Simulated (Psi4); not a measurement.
# U-wB97X-V/cc-pVTZ run of SiHCl2 (SMILES Cl[SiH]Cl), part 2 of 2

Psi4 1.11.

## Step 3: The quartet at the same level

Contents of run.py:

```python
import psi4

psi4.set_memory(1600000000)
psi4.set_num_threads(1)
psi4.core.set_output_file('run.log', False)

mol = psi4.geometry("""
0 4
Cl    -3.11162304     0.33599330     1.68072242
Si     0.35451262    -0.78272456     0.37794522
Cl     0.47413228    -0.53157996    -3.48030860
H      2.28316710     0.97831121     1.42182994
units bohr
symmetry c1
no_reorient
no_com
""")

psi4.set_options({
    'basis': 'cc-pVTZ',
    'reference': 'uks',
    'puream': True,
    'e_convergence': 1e-09,
    'd_convergence': 1e-08,
    'scf_type': 'pk',
    'dft_radial_points': 99,
    'dft_spherical_points': 590,
    'maxiter': 200,
})

result = psi4.energy("WB97X-V", molecule=mol)
print(f'total energy {result:.8f} hartree = {result * 27.211386:.5f} eV')
```

The run is started by

```
python run.py
```

run.log:

```text
=> Loading Basis Set <=

    Name: CC-PVTZ
    Role: ORBITAL
    Keyword: BASIS

         ---------------------------------------------------------
                                   SCF
                              UKS Reference
                        1 Threads,   1525 MiB Core
         ---------------------------------------------------------

  ==> Geometry <==

    Molecular point group: c1
    Full point group: C1

    Geometry (in Bohr), charge = 0, multiplicity = 4:

       Center              X                  Y                   Z               Mass
    ------------   -----------------  -----------------  -----------------  -----------------
         CL          -3.111623040000     0.335993300000     1.680722420000    34.968852682000
         SI           0.354512620000    -0.782724560000     0.377945220000    27.976926534650
         CL           0.474132280000    -0.531579960000    -3.480308600000    34.968852682000
         H            2.283167100000     0.978311210000     1.421829940000     1.007825032230

  Running in c1 symmetry.

  Rotational constants: A =      0.28419  B =      0.08329  C =      0.06716 [cm^-1]
  Rotational constants: A =   8519.81807  B =   2496.92973  C =   2013.27480 [MHz]
  Nuclear repulsion =  179.837223329013995

  Charge       = 0
  Multiplicity = 4
  Electrons    = 49
  Nalpha       = 26
  Nbeta        = 23

  ==> Algorithm <==

  SCF Algorithm Type is PK.
  DIIS enabled.
  MOM disabled.
  Fractional occupation disabled.
  Guess Type is SAD.
  Energy threshold   = 1.00e-09
  Density threshold  = 1.00e-08
  Integral threshold = 1.00e-12

  ==> Primary Basis <==

  Basis Set: CC-PVTZ
    Blend: CC-PVTZ
    Number of shells: 42
    Number of basis functions: 116
    Number of Cartesian functions: 132
    Spherical Harmonics?: true
    Max angular momentum: 3

  ==> DFT Potential <==

   => LibXC <=

    Version 7.1.2

   => Composite Functional: WB97X-V <=

    wB97X-V Hyb-GGA Exchange-Correlation Functional

    Deriv               =              1
    GGA                 =           TRUE
    Meta                =          FALSE

    Exchange Hybrid     =           TRUE
    MP2 Hybrid          =          FALSE

   => Exchange-Correlation Functionals <=

    1.0000   wB97X-V range-separated functional

   => Exact (HF) Exchange <=

    0.8330            HF,LR [omega = 0.3000]
    0.1670               HF

   => LibXC Density Thresholds  <==

    XC_HYB_GGA_XC_WB97X_V:  1.00E-14

   => VV10 Non-Local Parameters <=

    VV10 B              =     6.0000E+00
    VV10 C              =     1.0000E-02

   => Molecular Quadrature <=

    Radial Scheme          =       TREUTLER
    Pruning Scheme         =           NONE
    Nuclear Scheme         =       TREUTLER

    Blocking Scheme        =         OCTREE
    BS radius alpha        =              1
    Pruning alpha          =              1
    Radial Points          =             99
    Spherical Points       =            590
    Total Points           =         219536
    Total Blocks           =           1690
    Max Points             =            256
    Max Functions          =            116
    Weights Tolerance      =       1.00E-15

  ==> Integral Setup <==

  Using in-core PK algorithm.
   Calculation information:
      Number of atoms:                   4
      Number of AO shells:              42
      Number of primitives:            188
      Number of atomic orbitals:       132
      Number of basis functions:       116

      Integral cutoff                 1.00e-12
      Number of threads:                 1

  Performing in-core PK
  Using 69084873 doubles for integral storage.
  We computed 400790 shell quartets total.
  Whereas there are 408156 unique shell quartets.

  Computing range-separated integrals for PK
  We computed 400790 wK shell quartets total.
  Whereas there are 408156 wK unique shell quartets.

  ==> DiskJK: Disk-Based J/K Matrices <==

    J tasked:                  Yes
    K tasked:                  Yes
    wK tasked:                 Yes
    Omega:               3.000E-01
    Memory [MiB]:             1029
    Schwarz Cutoff:          1E-12

  Cached 16.7% of DFT collocation blocks in 0.102 [GiB].

  Minimum eigenvalue in the overlap matrix is 3.6311776448E-03.
  Reciprocal condition number of the overlap matrix is 8.1040399582E-04.
    Using symmetric orthogonalization.

  ==> Pre-Iterations <==

  SCF Guess: Superposition of Atomic Densities via on-the-fly atomic UHF (no occupation information).

   -------------------------
    Irrep   Nso     Nmo
   -------------------------
     A        116     116
   -------------------------
    Total     116     116
   -------------------------

  ==> Iterations <==

                        Total Energy        Delta E     RMS |[F,P]|

   @UKS iter SAD: -1210.13840760076027   -1.21014e+03   0.00000e+00
   @UKS iter   1: -1210.07660435392040    6.18032e-02   2.25000e-03 DIIS/ADIIS
   @UKS iter   2: -1210.09858973299424   -2.19854e-02   1.01103e-03 DIIS/ADIIS
   @UKS iter   3: -1210.10399543462995   -5.40570e-03   2.03518e-04 DIIS/ADIIS
   @UKS iter   4: -1210.10468655196541   -6.91117e-04   9.15443e-05 DIIS
   @UKS iter   5: -1210.10490452063141   -2.17969e-04   3.91484e-05 DIIS
   @UKS iter   6: -1210.10497962959016   -7.51090e-05   2.40109e-05 DIIS
   @UKS iter   7: -1210.10503222983152   -5.26002e-05   1.63534e-05 DIIS
   @UKS iter   8: -1210.10507129491862   -3.90651e-05   9.28882e-06 DIIS
   @UKS iter   9: -1210.10508619549887   -1.49006e-05   4.27986e-06 DIIS
   @UKS iter  10: -1210.10508851643385   -2.32093e-06   2.39846e-06 DIIS
   @UKS iter  11: -1210.10508920268376   -6.86250e-07   1.61177e-06 DIIS
   @UKS iter  12: -1210.10508947941071   -2.76727e-07   1.14129e-06 DIIS
   @UKS iter  13: -1210.10508962833637   -1.48926e-07   6.68309e-07 DIIS
   @UKS iter  14: -1210.10508970266460   -7.43282e-08   3.80782e-07 DIIS
   @UKS iter  15: -1210.10508971507761   -1.24130e-08   2.93285e-07 DIIS
   @UKS iter  16: -1210.10508972373964   -8.66203e-09   3.05426e-07 DIIS
   @UKS iter  17: -1210.10508972356820    1.71440e-10   3.05191e-07 DIIS
   @UKS iter  18: -1210.10508972434172   -7.73525e-10   3.06730e-07 DIIS
   @UKS iter  19: -1210.10508972288994    1.45178e-09   3.03721e-07 DIIS
   @UKS iter  20: -1210.10508971582385    7.06609e-09   2.90123e-07 DIIS
   @UKS iter  21: -1210.10508970885758    6.96627e-09   2.71288e-07 DIIS
   @UKS iter  22: -1210.10508969185389    1.70037e-08   2.23771e-07 DIIS
   @UKS iter  23: -1210.10508967388773    1.79662e-08   1.10737e-07 DIIS
   @UKS iter  24: -1210.10508967435067   -4.62933e-10   7.49422e-08 DIIS
   @UKS iter  25: -1210.10508967425835    9.23137e-11   4.51089e-08 DIIS
   @UKS iter  26: -1210.10508967459418   -3.35831e-10   2.97906e-08 DIIS
   @UKS iter  27: -1210.10508967475221   -1.58025e-10   2.62439e-08 DIIS
   @UKS iter  28: -1210.10508967489454   -1.42336e-10   2.46374e-08 DIIS
   @UKS iter  29: -1210.10508967507576   -1.81217e-10   2.34256e-08 DIIS
   @UKS iter  30: -1210.10508967519672   -1.20963e-10   2.33116e-08 DIIS
   @UKS iter  31: -1210.10508967522765   -3.09228e-11   2.33518e-08 DIIS
   @UKS iter  32: -1210.10508967502483    2.02817e-10   2.28999e-08 DIIS
   @UKS iter  33: -1210.10508967396368    1.06115e-09   2.13164e-08 DIIS
   @UKS iter  34: -1210.10508967215219    1.81149e-09   1.63884e-08 DIIS
   @UKS iter  35: -1210.10508967155170    6.00494e-10   1.16485e-08 DIIS
   @UKS iter  36: -1210.10508967148780    6.38920e-11   8.26239e-09 DIIS
  Energy and wave function converged.

  ==> Post-Iterations <==

   Electrons on quadrature grid:
      Nalpha   =   26.0000002850 ; deviation = 2.850e-07
      Nbeta    =   23.0000001947 ; deviation = 1.947e-07
      Ntotal   =   49.0000004797 ; deviation = 4.797e-07

   @Spin Contamination Metric:   1.287078846E-02
   @S^2 Expected:                3.750000000E+00
   @S^2 Observed:                3.762870788E+00
   @S   Expected:                1.500000000E+00
   @S   Observed:                1.500000000E+00

    Orbital Energies [Eh]
    ---------------------

    Alpha Occupied:

       1A   -101.583574     2A   -101.583514     3A    -66.197296
       4A     -9.600802     5A     -9.600740     6A     -7.357537
       7A     -7.357469     8A     -7.350180     9A     -7.350118
      10A     -7.347082    11A     -7.347024    12A     -5.434073
      13A     -3.785808    14A     -3.784119    15A     -3.782729
      16A     -1.010626    17A     -0.989697    18A     -0.688933
      19A     -0.555832    20A     -0.551054    21A     -0.502712
      22A     -0.488552    23A     -0.480011    24A     -0.463537
      25A     -0.333025    26A     -0.146123

    Alpha Virtual:

      27A      0.072487    28A      0.109218    29A      0.202235
      30A      0.234136    31A      0.255728    32A      0.263312
      33A      0.266605    34A      0.275080    35A      0.307134
      36A      0.320532    37A      0.355886    38A      0.412945
      39A      0.417509    40A      0.425642    41A      0.446688
      42A      0.469763    43A      0.485975    44A      0.490434
      45A      0.534799    46A      0.538706    47A      0.617117
      48A      0.632824    49A      0.664565    50A      0.666120
      51A      0.683235    52A      0.699236    53A      0.720790
      54A      0.804792    55A      0.931274    56A      0.954450
      57A      0.993097    58A      1.032718    59A      1.043114
      60A      1.063755    61A      1.097596    62A      1.141749
      63A      1.204919    64A      1.254964    65A      1.306099
      66A      1.311455    67A      1.325364    68A      1.389011
      69A      1.408717    70A      1.424707    71A      1.551116
      72A      1.997213    73A      1.998804    74A      2.000712
      75A      2.003445    76A      2.051696    77A      2.065460
      78A      2.072359    79A      2.083866    80A      2.088793
      81A      2.121683    82A      2.133275    83A      2.153924
      84A      2.155177    85A      2.158530    86A      2.161480
      87A      2.183186    88A      2.216834    89A      2.228580
      90A      2.269869    91A      2.278011    92A      2.301295
      93A      2.316658    94A      2.317194    95A      2.347535
      96A      2.372264    97A      2.429024    98A      2.546371
      99A      2.556735   100A      2.588687   101A      2.634083
     102A      2.684151   103A      2.690412   104A      3.070393
     105A      3.358197   106A      3.391666   107A      3.458870
     108A      3.568586   109A      3.623563   110A      3.908659
     111A      3.990352   112A      4.024520   113A      4.063710
     114A      4.795062   115A      4.966957   116A      5.108864

    Beta Occupied:

       1A   -101.579291     2A   -101.579235     3A    -66.191764
       4A     -9.596676     5A     -9.596617     6A     -7.348233
       7A     -7.348176     8A     -7.344587     9A     -7.344529
      10A     -7.343145    11A     -7.343088    12A     -5.426967
      13A     -3.781689    14A     -3.775157    15A     -3.771408
      16A     -0.978112    17A     -0.957623    18A     -0.622167
      19A     -0.507810    20A     -0.500703    21A     -0.478363
      22A     -0.447469    23A     -0.414318

    Beta Virtual:

      24A     -0.229259    25A     -0.035900    26A      0.093967
      27A      0.105002    28A      0.142805    29A      0.221624
      30A      0.262554    31A      0.265956    32A      0.288719
      33A      0.292294    34A      0.296720    35A      0.324184
      36A      0.343249    37A      0.378036    38A      0.431141
      39A      0.435878    40A      0.436281    41A      0.459072
      42A      0.491344    43A      0.509564    44A      0.510580
      45A      0.549999    46A      0.565922    47A      0.637644
      48A      0.647116    49A      0.684376    50A      0.693436
      51A      0.703553    52A      0.724829    53A      0.744907
      54A      0.829012    55A      0.960610    56A      0.974560
      57A      1.016848    58A      1.050554    59A      1.071676
      60A      1.081314    61A      1.125288    62A      1.170556
      63A      1.224603    64A      1.275931    65A      1.332779
      66A      1.336569    67A      1.345937    68A      1.408956
      69A      1.437893    70A      1.446166    71A      1.574530
      72A      2.013798    73A      2.017784    74A      2.020817
      75A      2.022275    76A      2.068744    77A      2.088927
      78A      2.089849    79A      2.101864    80A      2.107993
      81A      2.146230    82A      2.157886    83A      2.171484
      84A      2.171818    85A      2.178088    86A      2.180951
      87A      2.200152    88A      2.235658    89A      2.247545
      90A      2.286577    91A      2.300215    92A      2.316934
      93A      2.330440    94A      2.330631    95A      2.362530
      96A      2.384485    97A      2.473608    98A      2.564604
      99A      2.577038   100A      2.611781   101A      2.650132
     102A      2.700808   103A      2.705738   104A      3.097553
     105A      3.396416   106A      3.427706   107A      3.477142
     108A      3.618758   109A      3.665884   110A      3.952677
     111A      4.037871   112A      4.070506   113A      4.098691
     114A      4.834412   115A      4.978163   116A      5.119950

    Final Occupation by Irrep:
              A
    DOCC [    23 ]
    SOCC [     3 ]
    NA   [    26 ]
    NB   [    23 ]

  @UKS Final Energy: -1210.10508967148780

   => Energetics <=

    Nuclear Repulsion Energy =            179.8372233290139945
    One-Electron Energy =               -2030.0337138894258260
    Two-Electron Energy =                 698.4660168298163399
    DFT Exchange-Correlation Energy =     -58.5771116612407354
    Empirical Dispersion Energy =           0.0000000000000000
    VV10 Nonlocal Energy =                  0.2024957203483762
    Total Energy =                      -1210.1050896714875762

  UHF NO Occupations:
  HONO-2 :   24  A 1.0000000
  HONO-1 :   25  A 1.0000000
  HONO-0 :   26  A 1.0000000
  LUNO+0 :   27  A 0.0028505
  LUNO+1 :   28  A 0.0022632
  LUNO+2 :   29  A 0.0004276
  LUNO+3 :   30  A 0.0003618

Computation Completed

Properties will be evaluated at   0.000000,   0.000000,   0.000000 [a0]

Properties computed using the SCF density matrix

 Multipole Moments:

 ------------------------------------------------------------------------------------
     Multipole            Electronic (a.u.)      Nuclear  (a.u.)        Total (a.u.)
 ------------------------------------------------------------------------------------

 L = 1.  Multiply by 2.5417464519 to convert [e a0] to [Debye]
 Dipole X            :         37.7198895          -37.5909991            0.1288903
 Dipole Y            :         13.4375382          -13.3048058            0.1327323
 Dipole Z            :         23.9480511          -23.8799020            0.0681491
 Magnitude           :                                                    0.1971671

 ------------------------------------------------------------------------------------

	total time  =        120 seconds =       2.00 minutes
```

Standard output:

```text
total energy -1210.10508967 hartree = -32928.63670 eV
```

It took 2 min on 1 thread of Intel Xeon 6975P-C (Granite Rapids), shared host; peak memory 1 GiB.

## Step 4: What came out

The summary covers parts 1 to 2.

Level: U-wB97X-V/cc-pVTZ.

| quantity | value |
| --- | --- |
| doublet: total energy | -1210.40863 Eh |
| doublet: dipole moment | 1.10 D |
| doublet: HOMO energy (highest over α and β) | -8.93 eV |
| doublet: LUMO energy (lowest over α and β) | -1.34 eV |
| doublet: ⟨S²⟩ | 0.752 |
| quartet: total energy | -1210.10509 Eh |
| quartet: dipole moment | 0.50 D |
| quartet: HOMO energy (highest over α and β) | -3.98 eV |
| quartet: ⟨S²⟩ | 3.763 |
| vertical energy of the quartet above the doublet | 8.260 eV |

**Reading.** At this shape the quartet lies 8.26 eV (797 kJ/mol) above the doublet.
